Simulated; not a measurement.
A nudged elastic band was laid between two geometries of CH3 + H4Si (9 atoms, charge 0, multiplicity 2).

Theory: UKS PBE-D4/6-31G*.

```
movable images  : 9
climbing image  : yes
spring          : 5.0 eV/Å²
optimiser       : quadratic models (default)
start path      : through a guess of the saddle point
force threshold : 0.05 eV/Å
iteration limit : 60
end points      : relaxed
```

Image 0:

```xyz
9
Properties=species:S:1:pos:R:3
Si 0.000 0.000 -0.295
H 0.000 0.000 1.207
H 1.412 0.000 -0.801
H -0.705 1.222 -0.801
H -0.705 -1.222 -0.801
C 0.000 0.000 3.824
H -0.589 -0.918 3.836
H 1.089 -0.051 3.836
H -0.500 0.969 3.836
```

Image 10:

```xyz
9
Properties=species:S:1:pos:R:3
Si 0.001 0.000 -0.692
H 0.000 0.000 2.497
H 1.429 0.000 -1.153
H -0.714 1.237 -1.153
H -0.713 -1.237 -1.153
C 0.000 0.000 3.600
H -0.561 -0.873 3.966
H 1.037 -0.049 3.965
H -0.476 0.922 3.966
```

Question: What changes between the two ends?

Answer: Bonds broken: Si1–H2. Bonds formed: H2–C6. CH3 + H4Si becomes CH4 + H3Si.

Question: What energy profile does the band end with?

Answer: The run converged. The highest image is number 3 of 0 to 10, 0.069 eV above the first end and 0.957 eV above the last; the last end lies 0.888 eV below the first. A vibrational analysis at the climbing image gives one clearly imaginary mode, 325i cm⁻¹, and a faint second one (34i cm⁻¹) that may be numerical noise or a soft torsion: probably a first-order saddle point.

| image | path coordinate (Å) | energy (eV) | Si1–H2 (Å) | H2–C6 (Å) |
| --- | --- | --- | --- | --- |
| 0 | 0.00 | 0.000 | 1.50 | 2.62 |
| 1 | 0.34 | 0.006 | 1.50 | 2.39 |
| 2 | 0.67 | 0.029 | 1.51 | 2.14 |
| 3 | 1.01 | 0.069 | 1.58 | 1.78 |
| 4 | 1.30 | -0.234 | 1.85 | 1.38 |
| 5 | 1.60 | -0.730 | 2.21 | 1.12 |
| 6 | 1.90 | -0.808 | 2.42 | 1.11 |
| 7 | 2.20 | -0.851 | 2.61 | 1.11 |
| 8 | 2.49 | -0.874 | 2.80 | 1.10 |
| 9 | 2.79 | -0.885 | 2.99 | 1.10 |
| 10 | 3.08 | -0.888 | 3.19 | 1.10 |

Question: What is the geometry of the highest image?

Answer: 
```xyz
9
Properties=species:S:1:pos:R:3
Si 0.000 0.000 -0.014
H 0.000 0.000 1.563
H 1.411 0.002 -0.526
H -0.707 1.221 -0.526
H -0.703 -1.223 -0.526
C 0.000 0.000 3.346
H -0.586 -0.908 3.509
H 1.079 -0.054 3.509
H -0.493 0.961 3.509
```

Time of the run: 2.6 min on 1 thread of Arm Neoverse V1 (shared host), peak memory 0.11 GiB.
